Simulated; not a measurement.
`O=CCC1CO1` + `NCF` → `O=CNCF` + `CC1CO1`  (substitution at a C–C bond)

Computed with an electronic-structure code on PBE0-D4/def2-TZVP structures; ΔE is electronic, products minus reactants. CCSD(T)/CBS is the MP2 limit (def2-TZVPP, def2-QZVPP) plus CCSD(T) − MP2 in def2-TZVPP, frozen cores. DFT in def2-TZVPP. HSE06 is defined as in plane-wave codes. Each species was taken in one conformer, which may not be the lowest.

`O=CCC1CO1`:

Cartesian coordinates in Å:
```
O -0.565 -2.190 0.356
C -0.831 -1.245 1.046
C -0.643 0.186 0.640
C -0.071 0.358 -0.732
C 1.356 0.553 -0.946
O 0.450 1.644 -1.028
H -1.252 -1.388 2.065
H -0.008 0.676 1.389
H -1.619 0.684 0.723
H -0.646 -0.092 -1.539
H 2.025 0.568 -0.089
H 1.804 0.247 -1.887
```

`NCF`:

Z-matrix (Å, degrees):
```
C
F 1 1.406
N 1 1.402 2 113.7
H 1 1.092 2 106.1 3 121.3
H 1 1.092 2 106.1 3 -121.3
H 3 1.010 1 112.8 2 62.5
H 3 1.010 1 112.8 2 -62.5
```

`O=CNCF`:

Cartesian coordinates in Å:
```
O -0.036 -1.313 1.503
C -0.193 -1.315 0.310
N -0.190 -0.203 -0.482
C 0.126 1.082 0.016
F 1.464 1.378 -0.173
H -0.382 -2.237 -0.270
H -0.263 -0.335 -1.477
H -0.077 1.098 1.086
H -0.447 1.846 -0.513
```

`CC1CO1`:

Cartesian coordinates in Å:
```
C -1.225 -0.199 -0.139
C 0.129 -0.151 0.495
C 1.320 0.253 -0.244
O 0.702 1.135 0.679
H -1.275 0.490 -0.984
H -1.446 -1.208 -0.496
H -1.998 0.083 0.580
H 0.275 -0.816 1.347
H 1.222 0.533 -1.290
H 2.297 -0.120 0.052
```

```json
{"level": "HSE06-D4", "ΔE (kJ/mol)": "-55.4"}
{"level": "CCSD(T)/def2-TZVPP", "ΔE (kJ/mol)": "-46.6"}
```

Q: What does CCSD(T)/CBS give? (Best estimate.)

A: Computed: -46.0 kJ/mol. The listed levels differ from it by -9.4, -0.6 kJ/mol.

Largest T1 diagnostic among the species: 0.014.

At CCSD(T), def2-SVP lies −7.3 kJ/mol from the extrapolated value and def2-TZVPP −0.6 kJ/mol. Leaving LDA and LC-ωPBE aside and taking each functional with its dispersion term where it has one, the values, not all of them listed here, spread over 9.0 kJ/mol, from r2SCAN-D4 to ωB97M-V. LDA lies −7.2 kJ/mol from PBE without D4.

CCSD(T)/CBS has its own doubt, a few kJ/mol and more with outer-core shells, so smaller differences from it don't rank the levels.

Wall-clock times of runs on species here (7 to 12 atoms): LC-wPBE/def2-TZVPP single point (2 runs), 1.1 to 2.4 s each on 2 threads; r2SCAN-D4/def2-TZVPP single point (4 runs), 1.9 to 8.5 s each on 2 to 4 threads; CCSD(T)/def2-SVP single point (4 runs), 0.75 to 6 s each on 2 to 4 threads; wB97M-V/def2-TZVPP single point (4 runs), 4.3 to 19 s each on 2 to 4 threads; PBE0-D4/def2-TZVP relaxation (4 runs), 8 to 81 s each on 2 to 4 threads; CCSD(T)/def2-TZVPP single point (4 runs), 13 s to 2.3 min each on 2 to 4 threads. They ran on various AMD EPYC, Arm Neoverse and Intel Xeon processors (where recorded). Some hosts were shared with other jobs. The program was a development build.
